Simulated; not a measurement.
Input (CCSD(T)/6-31G*):

Input:
```yaml
crystal:
  periodic: [false, false, false]
  atoms:
    - {symbol: H, position_ang: [-0.00000000, -0.00000000, -1.53619030]}
    - {symbol: C, position_ang: [-0.00000000, -0.00000000, -0.47198407]}
    - {symbol: C, position_ang: [0.00000000, 0.00000000, 0.72801579]}
basis:
  gaussian:
    orbitals: 6-31G*
magnetization: {spin_polarized: true, initial_magnetization: 1}
correlation: {method: ccsd_t, electrons: outside_noble_gas}
```

Output:

```
Functional definition: HF
integrals: 0.01 GiB planned
320 factors; integrals over basis functions are off by at most 6.3e-4 eV
mean field: 0.05 GiB planned
mean field evaluation 1: about -2070.2604 eV, gradient 1.3e1 eV
mean field evaluation 2: about -2070.2702 eV, gradient 1.3e1 eV
mean field evaluation 4: about -2071.7255 eV, gradient 3.1e0 eV
mean field evaluation 8: about -2072.0720 eV, gradient 8.2e-1 eV
mean field evaluation 16: about -2072.1391 eV, gradient 2.5e-6 eV
mean field evaluation 32: about -2071.5641 eV, gradient 2.9e-4 eV
mean field evaluation 64: about -2071.5199 eV, gradient 7.2e-1 eV
mean field evaluation 96: about -2071.5640 eV, gradient 2.6e-2 eV
mean field evaluation 128: about -2063.6481 eV, gradient 1.5e-1 eV
mean field evaluation 160: about -2071.5641 eV, gradient 3.0e-3 eV
mean field -2072.13906364 eV, -76.1497060426 hartree, gradient 2.5e-6 eV, S^2 1.132514; 6 other end points of the search recorded, 0 dependent functions left out
determinant -2072.13906364 eV, -76.1497060426 hartree, with singles and doubles -2078.37903975 eV, -76.3790209350 hartree
determinant -2071.59160724 eV, -76.1295873907 hartree, with singles and doubles -2077.71284845 eV, -76.3545388561 hartree
determinant -2071.56407997 eV, -76.1285757824 hartree, with singles and doubles -2077.58686437 eV, -76.3499090268 hartree
determinant -2071.55522054 eV, -76.1282502042 hartree, with singles and doubles -2078.08773565 eV, -76.3683157066 hartree
determinant -2072.13906364 eV, -76.1497060426 hartree, with singles and doubles -2078.38648931 eV, -76.3792947012 hartree
determinant -2071.55522054 eV, -76.1282502042 hartree, with singles and doubles -2078.36659476 eV, -76.3785635899 hartree
2 core orbitals not correlated
reference -2072.13906364 eV, -76.1497060426 hartree; 5, 4 occupied and 25, 26 virtual orbitals, 320 factors
second order -5.26490160 eV of doubles, -0.00000000 eV of singles
coupled cluster: 0.07 GiB planned
cycle   1  -6.24742565 eV  change    1.3e-8 eV  update   2.3e-6
coupled cluster: 0.07 GiB planned
perturbative correction -0.27149201 eV, -0.0099771472 hartree
Total energy: -2078.65798130 eV, -76.3892718479 hartree
```

It need not be the lowest isomer of its formula.

The determinant is spin-contaminated: <S^2> is 1.13 against 0.75 for a pure state.
